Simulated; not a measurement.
# BOF (SMILES O=BF): levels of theory compared

Aim: a comparison of 6 runs (BLYP/STO-3G, PBE0/STO-3G, UPBE0/STO-3G, r2SCAN0/STO-3G, MP2/STO-3G, CCSD/STO-3G) of BOF. 

The calculation is run with an electronic-structure code.

53 further runs of the same task are left out: 4 that didn't finish, 49 set aside as unsound or not needed.

## 1. The molecule

BOF has 3 atoms, charge 0, and is taken as a singlet. SMILES: `O=BF`. The B2–O1 distance was set to 1.809 Å, away from the relaxed value.

Bond lengths: B2–F3 1.282 Å. A long bond or contact: O1–B2 1.809 Å.

## 2. The energy at BLYP/STO-3G (run 1)

File job.yaml:

```yaml
crystal:
  periodic: [false, false, false]
  atoms:
    - {symbol: O, position_ang: [1.464514, -0.841858, 0.714907]}
    - {symbol: B, position_ang: [0.020300, -0.011600, 0.009900]}
    - {symbol: F, position_ang: [-1.003400, 0.576800, -0.489800]}
basis:
  gaussian:
    orbitals: STO-3G
accuracy: high
hamiltonian:
  xc: {name: BLYP}
```

Started as:

```console
$ dft run job.yaml --threads 1 --pin off --max-ram 2610MiB --events-out events.jsonl --progress --plain --runs-dir runs
```

Standard output:

```text
Warning: RAYON_NUM_THREADS=1 ignored (pool sized by the plan → 1); use --threads N
Functional definition: BLYP
  name "BLYP"
  parameter beta = 0.0042
  parameter a = 0.04918
  parameter b = 0.132
  parameter c = 0.2533
  parameter d = 0.349
  exchange = b88_x(beta = beta)
  correlation = lyp_c(a = a, b = b, c = c, d = d)
238 factors; integrals over basis functions are off by at most 3.9e-8 eV
mean field evaluation 1: about -5350.4799 eV, gradient 4.4e1 eV
mean field evaluation 2: about -5159.7977 eV, gradient 1.5e2 eV
mean field evaluation 4: about -5354.3899 eV, gradient 3.9e1 eV
mean field evaluation 8: about -5355.0933 eV, gradient 3.5e1 eV
mean field evaluation 16: about -5359.4421 eV, gradient 7.8e-9 eV
mean field -5359.44211476 eV, -196.9558649572 hartree, gradient 9.1e-9 eV, S^2 0.000000; 0 other end points of the search recorded, 0 dependent functions left out
reference -5359.44214137 eV, -196.9558659352 hartree; 11, 11 occupied and 4, 4 virtual orbitals, 238 factors
Total energy: -5359.44214137 eV, -196.9558659352 hartree
```

Run time: 0.48 s. Hardware: 1 thread of Intel Xeon Platinum 8488C (Sapphire Rapids), shared host.

## 3. The energy at PBE0/STO-3G (run 2)

File run.yaml:

```yaml
crystal:
  periodic: [false, false, false]
  atoms:
    - {symbol: O, position_ang: [1.464514, -0.841858, 0.714907]}
    - {symbol: B, position_ang: [0.020300, -0.011600, 0.009900]}
    - {symbol: F, position_ang: [-1.003400, 0.576800, -0.489800]}
basis:
  gaussian:
    orbitals: STO-3G
total_charge: 0
hamiltonian:
  xc: pbe0
accuracy: high
```

Started as:

```console
$ dft run run.yaml --threads 1 --pin off --max-ram 2610MiB --events-out events.jsonl --progress --plain --runs-dir runs
```

Standard output:

```text
Warning: RAYON_NUM_THREADS=1 ignored (pool sized by the plan → 1); use --threads N
Functional definition: PBE0
  name "PBE0"
  parameter a = 0.25
  parameter kappa = 0.804
  parameter beta = 0.06672455060314922
  exchange = (1 - a)*pbe_x(kappa = kappa, mu = beta*pi^2/3) + a*exact_x
  correlation = pbe_c(beta = beta)
238 factors; integrals over basis functions are off by at most 3.9e-8 eV
mean field evaluation 1: about -5346.6036 eV, gradient 4.2e1 eV
mean field evaluation 2: about -5183.4115 eV, gradient 1.4e2 eV
mean field evaluation 4: about -5348.3251 eV, gradient 3.9e1 eV
mean field evaluation 8: about -5349.7244 eV, gradient 3.5e1 eV
mean field evaluation 16: about -5355.0694 eV, gradient 2.0e-8 eV
mean field -5355.06936843 eV, -196.7951694935 hartree, gradient 3.4e-8 eV, S^2 0.000000; 0 other end points of the search recorded, 0 dependent functions left out
reference -5355.06936934 eV, -196.7951695270 hartree; 11, 11 occupied and 4, 4 virtual orbitals, 238 factors
Total energy: -5355.06936934 eV, -196.7951695270 hartree
```

Run time: 0.48 s. Hardware: 1 thread of Intel Xeon Platinum 8488C (Sapphire Rapids), shared host.

Runs 3 to 5 aren't shown in full; the table further down has their settings and results.

## 4. A single-point energy at CCSD/STO-3G (run 6)

File input.yaml:

```yaml
crystal:
  periodic: [false, false, false]
  atoms:
    - {symbol: O, position_ang: [1.464514, -0.841858, 0.714907]}
    - {symbol: B, position_ang: [0.020300, -0.011600, 0.009900]}
    - {symbol: F, position_ang: [-1.003400, 0.576800, -0.489800]}
basis:
  gaussian:
    orbitals: STO-3G
magnetization:
  spin_polarized: false
  initial_magnetization: 0
correlation:
  method: ccsd
  frozen_orbitals: {B: 1, F: 1, O: 1}
accuracy: high
scf:
  omitted_lower_state_checks: [cluster_reference, increment]
```

Started as:

```console
$ dft run input.yaml --threads 1 --pin off --max-ram 2610MiB --events-out events.jsonl --progress --plain --runs-dir runs
```

Standard output:

```text
Warning: RAYON_NUM_THREADS=1 ignored (pool sized by the plan → 1); use --threads N
[... 13 lines left out ...]
3 core orbitals not correlated: weight in the atoms' cores, before any rotation towards them, 1.000 or more for the frozen orbitals, at most 0.000 for the correlated occupied ones
[... 30 lines left out ...]
Total energy: -5340.50253447 eV, -196.2598482190 hartree
Checks for a lower state left out: cluster_reference, increment
```

Wall time 0.16 s (1 thread of Intel Xeon Platinum 8488C (Sapphire Rapids), shared host).

## 5. Overview of the runs

```csv
run,level,frozen core orbitals,energy (Eh),wall time
1,BLYP/STO-3G,–,-196.955866,0.48 s
2,PBE0/STO-3G,–,-196.795170,0.48 s
3,UPBE0/STO-3G,–,-196.795170,0.9 s
4,r2SCAN0/STO-3G,–,-196.889562,1.1 s
5,MP2/STO-3G,3,-196.201369,0.08 s
6,CCSD/STO-3G,3,-196.259848,0.16 s
```

## 6. Results

| quantity | value |
| --- | --- |
| run 6: total energy | -196.25985 Eh |
| run 6: correlation energy (3 core orbitals frozen) | -163.4 mEh |
| run 6: T1 diagnostic | 0.095 |

In words: Totals of different functionals can't be ranked against each other. In run 6 the T1 diagnostic is large, so a single reference may not serve. In runs 5, 6 the log says that unrestricted orbitals would lower the reference, so the values rest on an unstable closed-shell determinant (other closed-shell runs at this shape may share the fault). In runs 1, 2, 3, 4, 5, 6 the basis is minimal, so the values are rough. All runs together took 3.2 s, the longest 1.1 s.
